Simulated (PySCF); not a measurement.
# AlH (SMILES [AlH]): PBE/def2-SVP

Aim: the vertical singlet–triplet gap of AlH at PBE/def2-SVP, from 2 runs. Input form: a Python script.

The results are computed with PySCF 2.14.0.

10 further runs of the same task are left out: 10 set aside as unsound or not needed.

## Step 1: The system as given

AlH: 2 atoms, total charge 0, spin state singlet. SMILES: `[AlH]`. The shape is that of a PBE0-D4/def2-TZVP optimisation.

Bond lengths: Al1–H2 1.665 Å.

## Step 2: A single-point energy at PBE/def2-SVP

The input, input.py:

```python
from pyscf import gto, dft

mol = gto.M(
    atom='''
Al     0.000000     0.000000    -0.025640
H      0.000000     0.000000     1.639110
''',
    max_memory=1860,
    basis='def2-svp',
    verbose=3,
)

mf = dft.RKS(mol)
mf.xc = 'pbe'
mf.grids.level = 5
mf.conv_tol = 1e-10
mf.kernel()
if not mf.converged:
    mf = mf.newton().run(mf.mo_coeff, mf.mo_occ)

etot = mf.e_tot
print('Final energy', etot)
```

Started as:

```
$ OMP_NUM_THREADS=1 python input.py
```

What it wrote:

```text
converged SCF energy = -242.750505075938
Final energy -242.7505050759382
```

Wall time 1.2 s (1 thread of Arm Neoverse V2, shared host); peak memory 0.17 GiB.

## Step 3: The triplet, same level

The input, run.py:

```python
from pyscf import gto, dft

mol = gto.M(
    atom=[
    ('Al', (-0.000000, 0.000000, -0.025640)),
    ('H', (0.000000, -0.000000, 1.639110)),
],
    basis='def2-svp',
    spin=2,
    verbose=3,
    max_memory=1860,
    charge=0,
)

mf = dft.UKS(mol)
mf.xc = 'pbe'
mf.grids.level = 5
mf.conv_tol = 1e-10
mf.kernel()
if not mf.converged:
    mf = mf.newton().run(mf.mo_coeff, mf.mo_occ)

e_tot = mf.e_tot
print(f'total energy: {e_tot:.8f} hartree')
```

Started as:

```
$ OMP_NUM_THREADS=1 python run.py
```

What it wrote:

```text
WARN: HOMO -0.0907146122848069 >= LUMO -0.194890307250237

WARN: HOMO -0.137093152349704 >= LUMO -0.173223613583081

WARN: HOMO -0.124814070265036 >= LUMO -0.167384359740031

WARN: HOMO -0.123527036173327 >= LUMO -0.162751452838591

WARN: HOMO -0.124070852374777 >= LUMO -0.162843874658671

WARN: HOMO -0.123967056889452 >= LUMO -0.162690028828382

WARN: HOMO -0.123980222242086 >= LUMO -0.162700224095431

WARN: HOMO -0.123979506655816 >= LUMO -0.162702928472677

WARN: HOMO -0.123978703978223 >= LUMO -0.162702127469218

WARN: HOMO -0.123978748726481 >= LUMO -0.162702304384842

converged SCF energy = -242.688298555333  <S^2> = 2.0020442  2S+1 = 3.0013625
total energy: -242.68829856 hartree
```

It took 2.1 s on 1 thread of Arm Neoverse V2, shared host; peak memory 0.18 GiB.

## Step 4: Results

Level: PBE/def2-SVP.

| quantity | value |
| --- | --- |
| singlet: total energy | -242.75051 Eh |
| singlet: dipole moment | 0.08 D |
| singlet: HOMO energy | -4.85 eV |
| singlet: LUMO energy | -2.52 eV |
| singlet: HOMO–LUMO gap | 2.32 eV |
| triplet: total energy | -242.68830 Eh |
| triplet: dipole moment | 0.57 D |
| triplet: HOMO energy (highest over α and β) | -3.37 eV |
| triplet: ⟨S²⟩ | 2.002 |
| vertical energy of the triplet above the singlet | 1.693 eV |

At this shape the triplet lies 1.69 eV (163 kJ/mol) above the singlet.
